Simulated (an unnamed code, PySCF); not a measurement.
This unnamed-code input computes a CCSD(T)/cc-pVDZ energy:

Unnamed-code input:
```yaml
crystal:
  periodic: [false, false, false]
  atoms:
    - {symbol: C, position_ang: [-0.00546747, -0.33997926, 0.73796613]}
    - {symbol: N, position_ang: [0.02394866, 0.91170238, -0.00302415]}
    - {symbol: C, position_ang: [-0.01251727, -0.34468226, -0.73569509]}
    - {symbol: H, position_ang: [-0.92089558, -0.54042672, 1.28685014]}
    - {symbol: H, position_ang: [-0.93314877, -0.54860096, -1.27450514]}
    - {symbol: H, position_ang: [0.90328267, -0.58837280, 1.27827652]}
    - {symbol: H, position_ang: [0.89102947, -0.59654704, -1.28307876]}
basis:
  gaussian:
    orbitals: cc-pVDZ
magnetization: {spin_polarized: true, initial_magnetization: 1}
correlation: {method: ccsd_t, electrons: outside_noble_gas}
```

### Question
Write an input for the same energy in PySCF and say what it gives.

### Answer

```python
from pyscf import gto, scf, mp, cc as ccmod

mol = gto.M(
    atom='''
    C    -0.00546747   -0.33997926    0.73796613
    N     0.02394866    0.91170238   -0.00302415
    C    -0.01251727   -0.34468226   -0.73569509
    H    -0.92089558   -0.54042672    1.28685014
    H    -0.93314877   -0.54860096   -1.27450514
    H     0.90328267   -0.58837280    1.27827652
    H     0.89102947   -0.59654704   -1.28307876
    ''',
    basis='cc-pvdz',
    charge=0,
    spin=1,
    verbose=4,
)

mf = scf.UHF(mol)
mf.conv_tol = 1e-10
mf.max_cycle = 100
mf.kernel()
mo, _, stable, _ = mf.stability(return_status=True)
if not stable:
    mf.kernel(mf.make_rdm1(mo, mf.mo_occ))
mp2 = mp.MP2(mf, frozen=3).run()
cc = ccmod.CCSD(mf, frozen=3)
cc.max_cycle = 100
cc.kernel()
et = cc.ccsd_t()
print(f'E(CCSD(T)) = {cc.e_tot + et:.9f}')
```
It gives -132.89672 Eh, and the unnamed code -132.89672 Eh, a difference of 0.00 mEh.

It need not be the lowest isomer of its formula.
